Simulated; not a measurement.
in.yaml

```yaml
crystal:
  periodic: [false, false, false]
  atoms:
    - {symbol: Ge, position_ang: [0.000000, 0.013184, 1.181237]}
    - {symbol: Ge, position_ang: [0.000000, -0.034339, -1.223364]}
    - {symbol: H, position_ang: [0.000000, 1.219299, 2.151804]}
    - {symbol: H, position_ang: [0.000000, -1.255242, 2.068613]}
    - {symbol: H, position_ang: [0.000000, 1.560523, -1.184463]}
basis:
  gaussian: {orbitals: cc-pVDZ}
magnetization: {spin_polarized: true, initial_magnetization: 3}
correlation: {method: ccsd_t, electrons: outside_noble_gas}
accuracy: high
```

```sh
$ dft run in.yaml --threads 1 --pin off --events-out ev --progress --plain --max-ram 2393MiB
```

Output:

```
1482 factors; integrals over basis functions are off by at most 4.4e-9 eV
mean field evaluation 1: about -112988.6330 eV, gradient 8.4e0 eV
mean field evaluation 2: about -112988.6460 eV, gradient 8.4e0 eV
mean field evaluation 4: about -112989.7348 eV, gradient 1.2e0 eV
mean field evaluation 8: about -112989.7804 eV, gradient 2.2e-3 eV
mean field evaluation 16: about -112988.6329 eV, gradient 8.4e0 eV
mean field evaluation 32: about -112987.6355 eV, gradient 5.3e-2 eV
mean field evaluation 64: about -112987.3171 eV, gradient 2.2e-4 eV
mean field evaluation 96: about -112987.3171 eV, gradient 6.1e-3 eV
mean field -112989.78062050 eV, -4152.2978505795 hartree, gradient 1.3e-8 eV, S^2 3.776381; 2 other end points of the search recorded, 0 dependent functions left out
determinant -112989.78062050 eV, -4152.2978505795 hartree, with singles and doubles -112994.68646539 eV, -4152.4781370537 hartree
determinant -112987.63563517 eV, -4152.2190238223 hartree, with singles and doubles -112992.79112095 eV, -4152.4084844303 hartree
determinant -112987.31709578 eV, -4152.2073177157 hartree, with singles and doubles -112992.49567342 eV, -4152.3976269337 hartree
28 core orbitals not correlated: weight in the atoms' cores, before any rotation towards them, 0.999 or more for the frozen orbitals, at most 0.000 for the correlated occupied ones
reference -112989.78062050 eV, -4152.2978505795 hartree; 7, 4 occupied and 34, 37 virtual orbitals, 1482 factors
second order -3.87408867 eV of doubles, -0.00000000 eV of singles
cycle   1  -4.90594149 eV  change   -9.7e-5 eV  update   6.4e-4
cycle   2  -4.90610236 eV  change   -1.6e-4 eV  update   4.4e-4
cycle   3  -4.90609746 eV  change    4.9e-6 eV  update   1.8e-4
cycle   4  -4.90609740 eV  change    6.9e-8 eV  update   1.0e-4
cycle   5  -4.90618203 eV  change   -8.5e-5 eV  update   4.8e-5
cycle   6  -4.90621883 eV  change   -3.7e-5 eV  update   3.1e-5
cycle   7  -4.90618587 eV  change    3.3e-5 eV  update   1.8e-5
cycle   8  -4.90617360 eV  change    1.2e-5 eV  update   5.8e-6
cycle   9  -4.90617592 eV  change   -2.3e-6 eV  update   2.9e-6
cycle  10  -4.90617926 eV  change   -3.3e-6 eV  update   1.2e-6
cycle  11  -4.90617978 eV  change   -5.2e-7 eV  update   4.2e-7
cycle  12  -4.90617966 eV  change    1.2e-7 eV  update   1.4e-7
cycle  13  -4.90617960 eV  change    6.1e-8 eV  update   5.7e-8
cycle  14  -4.90617960 eV  change   -2.5e-9 eV  update   3.2e-8
cycle  15  -4.90617962 eV  change   -2.0e-8 eV  update   2.3e-8
cycle  16  -4.90617960 eV  change    1.6e-8 eV  update   6.4e-8
cycle  17  -4.90617960 eV  change    5.0e-9 eV  update   2.2e-8
cycle  18  -4.90617960 eV  change    1.9e-9 eV  update   8.0e-9
cycle  19  -4.90617959 eV  change    3.5e-9 eV  update   3.5e-9
cycle  20  -4.90617959 eV  change    1.2e-9 eV  update   1.4e-9
cycle  21  -4.90617959 eV  change   2.6e-10 eV  update  6.6e-10
perturbative correction -0.13364480 eV, -0.0049113559 hartree
Total energy: -112994.82044490 eV, -4152.4830607097 hartree
```

Ran on 1 thread of Arm Neoverse V2, shared host: 12 s wall, 0.26 GiB peak host memory.
